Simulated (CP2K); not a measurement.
**C2H3F3 (SMILES FCC(F)F): r2SCAN/def2-SVP**

What is the vertical singlet–triplet gap of C2H3F3 at r2SCAN/def2-SVP? 

The results are computed with CP2K 2026.2.

1 further run of the same task is left out (it didn't finish).

## (1) The system as given

The species is C2H3F3 (8 atoms), meant as a singlet with charge 0. As SMILES, `FCC(F)F`. The coordinates come from a PBE0-D4/def2-TZVP relaxation. This is one conformer, not always the lowest.

Bond lengths: F1–C2 1.372 Å, C2–C3 1.509 Å, C3–F4 1.352 Å, C3–F5 1.356 Å, C2–H6 1.093 Å, C2–H7 1.093 Å, C3–H8 1.095 Å. Some angles: F1–C2–C3 109.3°, C2–C3–F4 110.4°, C2–C3–F5 108.3°, F4–C3–F5 107.9°, F1–C2–H6 109.4°, F1–C2–H7 109.2°, C3–C2–H6 109.5°, C3–C2–H7 109.4°, C2–C3–H8 113.0°, F4–C3–H8 108.2°.

## (2) The energy at r2SCAN/def2-SVP

gas.inp reads:

```
&GLOBAL
    PROJECT gas
    RUN_TYPE ENERGY
    PRINT_LEVEL MEDIUM
&END

&FORCE_EVAL
    METHOD QS
    &DFT
        BASIS_SET_FILE_NAME ./def2_svp.basis
        POTENTIAL_FILE_NAME POTENTIAL
        CHARGE 0
        MULTIPLICITY 1
        # Quickstep
        &QS
            METHOD GAPW
            EPS_DEFAULT 1.0E-10
        &END
        &MGRID
            CUTOFF 280
            REL_CUTOFF 50
            NGRIDS 4
        &END
        # no periodic images
        &POISSON
            PERIODIC NONE
            POISSON_SOLVER MULTIPOLE
        &END
        # SCF settings
        &SCF
            SCF_GUESS ATOMIC
            EPS_SCF 1.0E-06
            MAX_SCF 40
            &OT ON
                MINIMIZER CG
                PRECONDITIONER FULL_SINGLE_INVERSE
            &END
            &OUTER_SCF
                EPS_SCF 1.0E-06
                MAX_SCF 8
            &END
        &END
        &XC
            &XC_FUNCTIONAL
                &MGGA_X_R2SCAN
                &END
                &MGGA_C_R2SCAN
                &END
            &END
        &END
        &PRINT
            &MOMENTS
                PERIODIC F
                REFERENCE COM
                MAX_MOMENT 1
            &END
            &MO_CUBES
                NLUMO 1
                NHOMO -1
                WRITE_CUBE F
            &END
            &LOWDIN ON
            &END
            &HIRSHFELD OFF
            &END
        &END
    &END
    # atoms, cell and kinds
    &SUBSYS
        # vacuum box
        &CELL
            ABC [angstrom] 9.2 9.5 9.7
            PERIODIC NONE
        &END
        &COORD
            F      3.522750     4.131150     6.027100
            C      4.477350     5.007250     5.575800
            C      4.838450     4.659750     4.152700
            F      5.489750     3.476350     4.107500
            F      5.677250     5.615750     3.681800
            H      5.367250     4.931050     6.206500
            H      4.077050     6.023650     5.611300
            H      3.966750     4.595150     3.493500
        &END
        &KIND F
            BASIS_SET def2-SVP
            POTENTIAL ALL
            LEBEDEV_GRID 194
            RADIAL_GRID 100
        &END
        &KIND C
            BASIS_SET def2-SVP
            POTENTIAL ALL
            LEBEDEV_GRID 194
            RADIAL_GRID 100
        &END
        &KIND H
            BASIS_SET def2-SVP
            POTENTIAL ALL
            LEBEDEV_GRID 194
            RADIAL_GRID 100
        &END
    &END
&END
```

On the command line:

```sh
$ OMP_NUM_THREADS=1 cp2k.psmp gas.inp > gas.out
```

Log:

```text
CP2K| version string:                                       CP2K version 2026.2
 CP2K| Input file name                                                   gas.inp

 GLOBAL| Basis set file name                                    ./def2_svp.basis
 GLOBAL| Potential file name                                           POTENTIAL
 GLOBAL| Coordinate file name                                      __STD_INPUT__
 GLOBAL| Method name                                                        CP2K
 GLOBAL| Project name                                                        gas
 GLOBAL| Run type                                                         ENERGY
 GLOBAL| FFT library                                                       FFTW3
 GLOBAL| Diagonalization library                                       ScaLAPACK
 GLOBAL| Global print level                                               MEDIUM
 GLOBAL| Total number of message passing processes                             1
 GLOBAL| Number of threads for this process                                    1
 GLOBAL| CPU model name                                                  UNKNOWN

 CELL| Volume [angstrom^3]:                                           847.780000
 CELL| Vector a [angstrom]:       9.200     0.000     0.000   |a| =     9.200000
 CELL| Vector b [angstrom]:       0.000     9.500     0.000   |b| =     9.500000
 CELL| Vector c [angstrom]:       0.000     0.000     9.700   |c| =     9.700000
 CELL| Angle (b,c), alpha [degree]:                                    90.000000
 CELL| Angle (a,c), beta  [degree]:                                    90.000000
 CELL| Angle (a,b), gamma [degree]:                                    90.000000
 CELL| Numerically orthorhombic:                                             YES
 CELL| Periodicity                                                          NONE

 GENERATE|  Preliminary Number of Bonds generated:                             0
 GENERATE|  Achieved consistency in connectivity generation.

 PW_GRID| Information for grid number                                          1
 PW_GRID| Cutoff [a.u.]                                                     33.8
 PW_GRID| spherical cutoff:                                                   NO
 PW_GRID|   Bounds   1              0      49                Points:          50
 PW_GRID|   Bounds   2              0      49                Points:          50
 PW_GRID|   Bounds   3              0      49                Points:          50
 PW_GRID| Volume element (a.u.^3)  0.4577E-01     Volume (a.u.^3)      5721.1031
 PW_GRID| Grid span                                                    HALFSPACE

 DFT| Spin restricted Kohn-Sham (RKS) calculation                            RKS
 DFT| Multiplicity                                                             1
 DFT| Number of spin states                                                    1
 DFT| Charge                                                                   0
 DFT| Self-interaction correction (SIC)                                       NO
 DFT| Cutoffs: density                                              1.000000E-10
 DFT|          gradient                                             1.000000E-10
 DFT|          tau                                                  1.000000E-10
 DFT|          cutoff_smoothing_range                               0.000000E+00
 DFT| XC density smoothing                                                  NONE
 DFT| XC derivatives                                                          PW

 FUNCTIONAL| MGGA_X_R2SCAN:
 FUNCTIONAL| {scale=1.000, spin-unpolarized}
 FUNCTIONAL| MGGA_C_R2SCAN:
 FUNCTIONAL| {scale=1.000, spin-unpolarized}

 QS| Method:                                                                GAPW
 QS| Density plane wave grid type                        NON-SPHERICAL FULLSPACE
 QS| Number of grid levels:                                                    4
 QS| Density cutoff [a.u.]:                                                140.0
 QS| Multi grid cutoff [a.u.]: 1) grid level                               140.0
 QS|                           2) grid level                                46.7
 QS|                           3) grid level                                15.6
 QS|                           4) grid level                                 5.2
 QS| Grid level progression factor:                                          3.0
 QS| Relative density cutoff [a.u.]:                                        25.0
 QS| Interaction thresholds: eps_pgf_orb:                                1.0E-05
 QS|                         eps_filter_matrix:                          0.0E+00
 QS|                         eps_core_charge:                            1.0E-12
 QS|                         eps_rho_gspace:                             1.0E-10
 QS|                         eps_rho_rspace:                             1.0E-10
 QS|                         eps_gvg_rspace:                             1.0E-05
 QS|                         eps_ppl:                                    1.0E-02
 QS|                         eps_ppnl:                                   1.0E-07
 QS| GAPW|      One center basis from orbital basis primitives
 QS| GAPW|                   eps_fit:                                    1.0E-04
 QS| GAPW|                   eps_iso:                                    1.0E-12
 QS| GAPW|                   eps_svd:                                    1.0E-08
 QS| GAPW|                   eps_cpc:                                    1.0E-10
 QS| GAPW|   atom-r-grid: quadrature:                                     GC_LOG
 QS| GAPW|      atom-s-grid:  max l :                                          4
[... 195 lines left out ...]
  Decoupling Energy:                                               0.0035461941
[... 7 lines left out ...]
  Decoupling Energy:                                               0.0023032595
[... 7 lines left out ...]
  Decoupling Energy:                                               0.0004096440
[... 7 lines left out ...]
  Decoupling Energy:                                               0.0001271148
[... 7 lines left out ...]
  Decoupling Energy:                                               0.0002655083
[... 7 lines left out ...]
  Decoupling Energy:                                               0.0001621748
[... 7 lines left out ...]
  Decoupling Energy:                                               0.0001697853
[... 7 lines left out ...]
  Decoupling Energy:                                               0.0005383810
[... 7 lines left out ...]
  Decoupling Energy:                                               0.0003259819
[... 7 lines left out ...]
  Decoupling Energy:                                               0.0002358142
[... 7 lines left out ...]
  Decoupling Energy:                                               0.0002144444
[... 7 lines left out ...]
  Decoupling Energy:                                               0.0001861391
[... 7 lines left out ...]
  Decoupling Energy:                                               0.0001790879
[... 7 lines left out ...]
  Decoupling Energy:                                               0.0001921800
[... 7 lines left out ...]
  Decoupling Energy:                                               0.0001932632
[... 7 lines left out ...]
  Decoupling Energy:                                               0.0001933946
[... 7 lines left out ...]
  Decoupling Energy:                                               0.0001901414
[... 7 lines left out ...]
  Decoupling Energy:                                               0.0001898031
[... 7 lines left out ...]
  Decoupling Energy:                                               0.0001896616
[... 7 lines left out ...]
  Decoupling Energy:                                               0.0001897789
[... 17 lines left out ...]
  Exchange-correlation energy:                                -15.30384339307791
[... 20 lines left out ...]
  Decoupling Energy:                                               0.0001898177
[... 7 lines left out ...]
  Decoupling Energy:                                               0.0001900677
[... 7 lines left out ...]
  Decoupling Energy:                                               0.0001910729
[... 7 lines left out ...]
  Decoupling Energy:                                               0.0001913852
[... 7 lines left out ...]
  Decoupling Energy:                                               0.0001913981
[... 7 lines left out ...]
  Decoupling Energy:                                               0.0001913358
[... 7 lines left out ...]
  Decoupling Energy:                                               0.0001912731
[... 7 lines left out ...]
  Decoupling Energy:                                               0.0001912357
[... 7 lines left out ...]
  Decoupling Energy:                                               0.0001912071
[... 7 lines left out ...]
  Decoupling Energy:                                               0.0001912001
[... 7 lines left out ...]
  Decoupling Energy:                                               0.0001912056
[... 7 lines left out ...]
  Decoupling Energy:                                               0.0001912130
[... 7 lines left out ...]
  Decoupling Energy:                                               0.0001912159
[... 7 lines left out ...]
  Decoupling Energy:                                               0.0001912160
[... 7 lines left out ...]
  Decoupling Energy:                                               0.0001912163
[... 7 lines left out ...]
  Decoupling Energy:                                               0.0001912171
    31 OT CG       0.16E-01    1.3     0.00000148      -377.0678009532 -6.17E-11
  Decoupling Energy:                                               0.0001912175
     - OT LS       0.15E-01    0.7                     -377.0678009532
  Decoupling Energy:                                               0.0001912175
    32 OT CG       0.15E-01    1.3     0.00000111      -377.0678009532 -3.19E-11
  Decoupling Energy:                                               0.0001912178
     - OT LS       0.16E-01    0.7                     -377.0678009532
  Decoupling Energy:                                               0.0001912179
    33 OT CG       0.16E-01    1.3     0.00000076      -377.0678009532 -2.03E-11

  *** SCF run converged in    33 steps ***

  Electronic density on regular grids:        -29.1751568833       12.8248431167
  Core density on regular grids:               42.0000000000        0.0000000000
  Hard and soft densities (Lebedev):          -58.2329725257      -45.4080496456
  Total Rho_soft + Rho1_hard - Rho1_soft      -42.0000797634
  Total charge density (r-space):              -0.0000797634
  Total Rho_soft + Rho0_soft (g-space):        -0.0000798629

  Overlap energy of the core charge distribution:               0.00000251426379
  Self energy of the core charge distribution:               -376.14708416910514
  Core Hamiltonian energy:                                    -26.78725068394249
  Hartree energy:                                              84.18357786122434
  Exchange-correlation energy:                                -15.30273589080752

  GAPW| Exc from hard and soft atomic rho1:                   -27.90727713871857
  GAPW| local Eh = 1 center integrals:                        -15.10703344613890

  Total energy:                                              -377.06780095322449

  outer SCF iter =    2 RMS gradient =   0.76E-06 energy =       -377.0678009532
  outer SCF loop converged in   2 iterations or  144 steps

 !-----------------------------------------------------------------------------!
                     Mulliken Population Analysis

 #  Atom  Element  Kind  Atomic population                           Net charge
       1     F        1          9.273313                             -0.273313
       2     C        2          5.771878                              0.228122
       3     C        2          5.605760                              0.394240
[... 4 lines of this table left out ...]
       8     H        3          0.974519                              0.025481
 # Total charge                             42.000000                  0.000000

 !-----------------------------------------------------------------------------!

 LOWDIN POPULATION ANALYSIS

 #  Atom  Element  Kind  Atomic population                           Net charge
       1     F        1          9.129635                             -0.129635
       2     C        2          5.906954                              0.093046
       3     C        2          5.828198                              0.171802
[... 4 lines of this table left out ...]
       8     H        3          0.992869                              0.007131
 # Total charge                             42.000000                  0.000000

 ELECTRIC/MAGNETIC MOMENTS
  Reference Point [Bohr]              9.09529727      8.61213746      8.87673187
  Charges
    Electronic=    -42.00000000    Core=    42.00000000    Total=     0.00000000
  Dipoles are based on the traditional operator.
  Dipole moment [Debye]
    X= -0.5410576E+00 Y=  0.1313552E+01 Z=  0.1878291E+00  Total=      1.4329835

  Eigenvalues of the occupied subspace spin            1
 ---------------------------------------------
     -24.51101284    -24.50698345    -24.49215559    -10.21135566
     -10.13908783     -1.20607304     -1.15194052     -1.14313608
      -0.73244216     -0.61791338     -0.53206490     -0.52225115
      -0.50366995     -0.46566391     -0.45420990     -0.39384054
      -0.38449227     -0.36426721     -0.35408140     -0.32143318
      -0.29869935
 Fermi Energy [eV] :   -8.128023

  Using OT eigensolver for additional unoccupied orbitals spin            1
  Lowest Eigenvalues of the unoccupied subspace spin            1
 -----------------------------------------------------
 OT| Eigensolver reached convergence in 69 iterations
       0.04711653

 HOMO - LUMO gap [eV] :    9.410129

 ENERGY| Total FORCE_EVAL ( QS ) energy [hartree]           -377.067800953224491

 MEMORY| Estimated peak process memory [MiB]                                 514

 -------------------------------------------------------------------------------
 ----                             MULTIGRID INFO                            ----
 -------------------------------------------------------------------------------
 count for grid        1:           3216          cutoff [a.u.]          140.00
 count for grid        2:            924          cutoff [a.u.]           46.67
 count for grid        3:            266          cutoff [a.u.]           15.56
 count for grid        4:             12          cutoff [a.u.]            5.19
 total gridlevel count  :           4418

 -------------------------------------------------------------------------------
 -                                                                             -
 -                                T I M I N G                                  -
 -                                                                             -
 -------------------------------------------------------------------------------
 SUBROUTINE                       CALLS  ASD         SELF TIME        TOTAL TIME
                                MAXIMUM       AVERAGE  MAXIMUM  AVERAGE  MAXIMUM
 CP2K                                 1  1.0    0.012    0.012  148.038  148.038
 qs_energies                          1  2.0    0.000    0.000  147.763  147.763
 scf_env_do_scf                       1  3.0    0.000    0.000  147.195  147.195
 scf_env_do_scf_inner_loop          144  4.0    0.012    0.012  144.843  144.843
 qs_ks_update_qs_env                146  5.0    0.001    0.001  121.359  121.359
 rebuild_ks_matrix                  144  6.0    0.000    0.000  121.349  121.349
 qs_ks_build_kohn_sham_matrix       144  7.0    0.020    0.020  121.349  121.349
 qs_vxc_create                      144  8.0    0.002    0.002   56.256   56.256
 xc_functional_eval                4896 10.1    0.024    0.024   53.889   53.889
 libxc_lda_eval                    4896 11.1   53.809   53.809   53.866   53.866
 xc_rho_set_and_dset_create         144 10.0    0.332    0.332   46.286   46.286
 fft_wrap_pw1pw2                   2975  9.7    0.044    0.044   45.390   45.390
 fft_wrap_pw1pw2_140               1667 11.2    0.253    0.253   43.057   43.057
 calculate_vxc_atom                 144  8.0    4.831    4.831   41.936   41.936
 xc_vxc_pw_create                    73  9.0    0.320    0.320   36.098   36.098
 -------------------------------------------------------------------------------

 -------------------------------------------------------------------------------
```

It took 2.5 min on 1 thread of Arm Neoverse V1, shared host; peak memory 0.5 GiB.

(Part 1 of 2 ends here.)
